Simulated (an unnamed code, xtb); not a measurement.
## Two isomers of C3HF2−

We compare I, `FC1(F)[C-]=C1`, a singlet, with II, `[C-]#CC(F)F`, a singlet. Both are isolated ions in the gas phase, relaxed with PBE0-D3(BJ)/def2-SVPD.

**Question.** Estimate which is lower in electronic energy at CCSD(T)/def2-SVPD + ΔMP2/def2-TZVPPD, and by roughly how much.

**Answer.** The CCSD(T)/def2-SVPD + ΔMP2/def2-TZVPPD calculation puts structure II lower, by 0.676 eV.

How the difference moves with the method:

```csv
level,geometry,E(II) − E(I) (eV),departure from the last row (eV),"job, with rough time for the two"
GFN2-xTB,GFN2-xTB,0.000,+0.677,optimisation
HF/STO-3G,GFN2-xTB,−0.474,+0.202,"single point, 0.2 s"
r2SCAN-D4/def2-SVPD,GFN2-xTB,−0.468,+0.208,"single point, 3.1 s"
PBE0-D3(BJ)/def2-SVPD,PBE0-D3(BJ)/def2-SVPD,−0.296,+0.380,"optimisation, 19 s"
HF/def2-SVPD,PBE0-D3(BJ)/def2-SVPD,−0.695,−0.019,part of the CCSD(T) run
MP2/def2-SVPD,PBE0-D3(BJ)/def2-SVPD,−0.604,+0.072,part of the CCSD(T) run
CCSD(T)/def2-SVPD,PBE0-D3(BJ)/def2-SVPD,−0.626,+0.050,single point
CCSD(T)/def2-SVPD + ΔMP2/def2-TZVPPD,PBE0-D3(BJ)/def2-SVPD,−0.676,,"single point, 35 s"
```

As drawn, II has 1 C≡C in place of 1 C–C, 1 C=C. Structure I has a 3-membered ring, II no ring.

GFN2-xTB finds them nearly level. The largest departure from CCSD(T)/def2-SVPD + ΔMP2/def2-TZVPPD is that of GFN2-xTB, 0.677 eV. The last row adds to CCSD(T) the change of the MP2 difference between the two basis sets, here −0.050 eV.

With harmonic frequencies from PBE0-D3(BJ)/def2-SVPD (ideal gas, rigid rotor, one conformer each, 400 K, 1 atm): on the last row, ΔE + ΔZPE = −0.646, ΔH = −0.633, ΔG = −0.685 eV.

The correlated steps freeze 5 core orbitals. Codes used: unnamed code, xtb 6.7.1; the last row on 2 threads of Arm Neoverse V1 on a shared host.
